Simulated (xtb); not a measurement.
# GFN-FF run of C4H3S (SMILES [CH2]C#CC=S)

What is the energy change on altering one bond length of C4H3S at GFN-FF? 

The results are computed with xtb 6.7.1.

12 further runs of the same task are left out: 12 set aside as unsound or not needed.

**1. Starting point**

C4H3S has 8 atoms, charge 0, and is taken as a doublet. As SMILES, `[CH2]C#CC=S`. The shape is that of a GFN2-xTB optimisation.

Bond lengths: C1–C2 1.320 Å, C2–C3 1.247 Å, C3–C4 1.338 Å, C4–S5 1.689 Å, C1–H6 1.078 Å, C1–H7 1.077 Å, C4–H8 1.084 Å. Angles: C1–C2–C3 177.1°, C2–C3–C4 175.4°, C3–C4–S5 123.6°, C2–C1–H6 121.4°, C2–C1–H7 121.0°, C3–C4–H8 119.8°, S5–C4–H8 116.6°, H6–C1–H7 117.7°.

**2. Energy and forces at GFN-FF**

Input file coord:

```
$coord
      0.008673842912      3.386634879726      1.648464790295  c
      0.061302715483      1.149728271484      0.545299370522  c
      0.230093052934     -0.957316357474     -0.497678272181  c
      0.209306065564     -3.229069515454     -1.609120692380  c
     -2.430698022322     -4.980222023361     -1.997497205513  s
      1.702888902684      4.490612881732      1.887552939582  h
     -1.738510240133      4.177069523134      2.331430708996  h
      1.956943682879     -4.037437659785     -2.308470536582  h
$end
```

Command:

```sh
$ xtb coord -c 0 -u 1 --grad --gfnff > run.log
```

Standard output:

```text
* xtb version 6.7.1
[...]
         ::                     SUMMARY                     ::
         :::::::::::::::::::::::::::::::::::::::::::::::::::::
         :: total energy              -1.554009364150 Eh    ::
         :: gradient norm              0.209416664749 Eh/a0 ::
         ::.................................................::
         :: bond energy               -1.635330675443 Eh    ::
         :: angle energy               0.000554842218 Eh    ::
         :: torsion energy             0.000000156438 Eh    ::
         :: repulsion energy           0.087787800294 Eh    ::
         :: electrostat energy        -0.004589439780 Eh    ::
         :: dispersion energy         -0.003491928762 Eh    ::
         :: HB energy                 -0.000000027939 Eh    ::
         :: XB energy                  0.000000000000 Eh    ::
         :: bonded atm energy          0.001059908826 Eh    ::
         :: external energy            0.000000000000 Eh    ::
         :: add. restraining           0.000000000000 Eh    ::
         :: total charge               0.000000000000 e     ::
[...]
molecular dipole:
                 x           y           z       tot (Debye)
 q only:        0.303       0.483       0.181       1.520
           -------------------------------------------------
          | TOTAL ENERGY               -1.554009364150 Eh   |
          | GRADIENT NORM               0.209416664749 Eh/α |
           -------------------------------------------------
########################################################################
[WARNING] Runtime exception occurred
-1- gfnff_setup: Could not read topology file.
########################################################################
[...]
```

Standard error:

```text
normal termination of xtb
```

Wall time 0.026 s (1 thread of Intel Xeon Platinum 8259CL at 2.50GHz (Skylake/Cascade Lake), shared host).

**3. The distorted shape**

Input file .CHRG:

```
0
```

Input file .UHF:

```
1
```

Input file struc.tmol:

```
$coord
     -0.016640928253      3.702651889821      1.804892539439  c
      0.035987944317      1.465745281579      0.701727119666  c
      0.230093052934     -0.957316357474     -0.497678272181  c
      0.209306065564     -3.229069515454     -1.609120692380  c
     -2.430698022322     -4.980222023361     -1.997497205513  s
      1.677574131519      4.806629891827      2.043980688727  h
     -1.763825011299      4.493086533229      2.487858458140  h
      1.956943682879     -4.037437659785     -2.308470536582  h
$end
```

Command:

```sh
$ xtb --gff --grad -- struc.tmol > out.txt 2> xtb.err
```

Standard output:

```text
* xtb version 6.7.1
[...]
         ::                     SUMMARY                     ::
         :::::::::::::::::::::::::::::::::::::::::::::::::::::
         :: total energy              -1.551794568250 Eh    ::
         :: gradient norm              0.083091104785 Eh/a0 ::
         ::.................................................::
         :: bond energy               -1.612170527519 Eh    ::
         :: angle energy               0.000514822400 Eh    ::
         :: torsion energy             0.000000156438 Eh    ::
         :: repulsion energy           0.067152345754 Eh    ::
         :: electrostat energy        -0.004598529123 Eh    ::
         :: dispersion energy         -0.003383713709 Eh    ::
         :: HB energy                 -0.000000026934 Eh    ::
         :: XB energy                  0.000000000000 Eh    ::
         :: bonded atm energy          0.000690904443 Eh    ::
         :: external energy            0.000000000000 Eh    ::
         :: add. restraining           0.000000000000 Eh    ::
         :: total charge              -0.000000000000 e     ::
[...]
molecular dipole:
                 x           y           z       tot (Debye)
 q only:        0.301       0.493       0.186       1.542
           -------------------------------------------------
          | TOTAL ENERGY               -1.551794568250 Eh   |
          | GRADIENT NORM               0.083091104785 Eh/α |
           -------------------------------------------------
########################################################################
[WARNING] Runtime exception occurred
-1- gfnff_setup: Could not read topology file.
########################################################################
[...]
```

Standard error:

```text
normal termination of xtb
```

Wall time 0.026 s (1 thread of Intel Xeon Platinum 8259CL at 2.50GHz (Skylake/Cascade Lake), shared host).

**4. Summary of results**

At GFN-FF:

| quantity | value |
| --- | --- |
| first shape: steric energy (arbitrary zero) | -1.55401 Eh |
| first shape: dipole moment (from atomic charges) | 1.52 D |
| first shape: dispersion energy | -9.17 kJ/mol |
| first shape: largest force on an atom | 7.720 eV/Å |
| distorted shape: steric energy (arbitrary zero) | -1.55179 Eh |
| distorted shape: dipole moment (from atomic charges) | 1.54 D |
| distorted shape: dispersion energy | -8.88 kJ/mol |
| distorted shape: largest force on an atom | 2.808 eV/Å |
| energy change with the C2–C3 bond stretched from 1.247 to 1.434 Å | 0.060 eV |

What this shows: With the C2–C3 bond stretched from 1.247 to 1.434 Å the energy rises by 0.06 eV (1.4 kcal/mol). The first shape isn't relaxed at this level, so the change isn't measured from a minimum. 
